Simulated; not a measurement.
Pulling on the C1–O2 bond in CH4O (SMILES CO) (multiplicity 1 held, fragments rigid). Energies count from the point at 1.421 Å.
Geometry at that point (charge 0, multiplicity 1):
```xyz
6

C     -0.6298     0.1547     0.1504
O      0.6788    -0.2477    -0.2292
H     -0.7986     0.0500     1.2280
H     -1.3246    -0.5022    -0.3709
H     -0.8462     1.1881    -0.1429
H      1.3172     0.3169     0.2173
```

R- and RO- levels are restricted; in cc, def2 and unpolarised 6-31G sets they are followed outwards from rest. Unrestricted levels (U-) break spin symmetry where that is lower. Active spaces are followed from a long bond inwards. Levels need not reach the same state.

Cores are frozen in the correlated methods.

Codes used: unnamed code (Gaussian basis) for Hartree–Fock, density functionals and correlated methods. Values without a source in brackets are computed.

Task: One of these levels gives 434.9 kJ/mol for the energy at R = 4.546 Å. Which?
A) U-MP2/cc-pVDZ
B) R-CCSD(T)/cc-pVDZ
C) CASSCF(4,3)/cc-pVDZ

Result: A, U-MP2/cc-pVDZ. The others give 254.7 (R-CCSD(T)/cc-pVDZ), 345.6 (CASSCF(4,3)/cc-pVDZ). The R-CCSD(T) value is far too low: on a closed-shell reference the curve turns over as the bond breaks, which is a failure of the method and not the bond's true energy.

Doubts at one or more of the structures used: a spin-contaminated determinant (U-MP2/cc-pVDZ); other coupled-cluster roots lie near (R-CCSD(T)/cc-pVDZ); T1 above 0.05 (R-CCSD(T)/cc-pVDZ); a restricted determinant that unrestricted orbitals would lower (R-CCSD(T)/cc-pVDZ); active orbitals that take no part (CASSCF(4,3)/cc-pVDZ).

The program is a code for electronic structure.
